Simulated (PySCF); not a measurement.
**Telling isomers of C2H2N2 apart by NMR**

[PySCF 2.14.0 with density-fitted response routines: J: B3LYP/pcJ-1; coordinates at the PBE0-D3(BJ)/def2-SVP level; shieldings: GIAO PBE0/pcSseg-1; isolated molecule; relativity neglected; single conformer; averaged over atoms made equivalent by symmetry, fast rotation or ring inversion]

Shifts are taken against calculated references (same method and geometry level): TMS for 1H (σref 31.27), 13C (σref 184.41). Multiplet labels drop J under 1 Hz and among equivalent protons, and merge close values. Unscaled 3J(H,H) run several per cent high. Shifts are as computed. Against solution values, carbons near 30 ppm lie about +2 ppm off and those near 130 ppm about +5 ppm. Of 1211 compounds with measured shifts, 218 miss one by over three times the rms of a fit or turn the order of signals round; such compounds aren't used in these exercises. OH and NH positions are gas-phase values without hydrogen bonding to other molecules.

(1) Tabulate the signals of `C=NC#N`, `[H]/N=C/C#N` and their relative energies.

(2) What is the quickest way to tell C=NC#N from [H]/N=C/C#N?

Answers

(1) 
```json
{"SMILES": "C=NC#N", "carbon types": "1×C 1×CH2", "δC": "182.5, 117.8", "δH": "8.11 (m, 1H), 7.95 (m, 1H)", "E rel. (kcal/mol)": "4.0"}
{"SMILES": "[H]/N=C/C#N", "carbon types": "1×C 1×CH", "δC": "153.1, 120.5", "δH": "12.12 (br s, 1H), 7.50 (s, 1H)", "E rel. (kcal/mol)": "0.0"}
```

Energies are electronic energies at PBE0/pcSseg-1 on these geometries, without zero-point or thermal terms, each for the one conformer computed, which needn't be the lowest.

(2) Both give the same number of carbon signals, but DEPT or the intensities differ. The first has a C=N carbon (CH2) at 182.5 ppm, the second a C=N carbon (CH) at 153.1 ppm. In the proton spectra the most deshielded non-exchanging signals are 8.11 (m, 1H) and 7.50 (s, 1H).

Wall times with 6 atoms in the input: PBE0/pcSseg-1 NMR shielding (2 runs), 3.2 to 4.3 s each; B3LYP/pcJ-1 indirect spin-spin coupling (2 runs), 6.1 to 6.2 s each. They ran on one thread of Arm Neoverse V1 (where recorded). The times give a sense of scale, and aren't a controlled comparison. Some hosts were shared, so the times are rough.
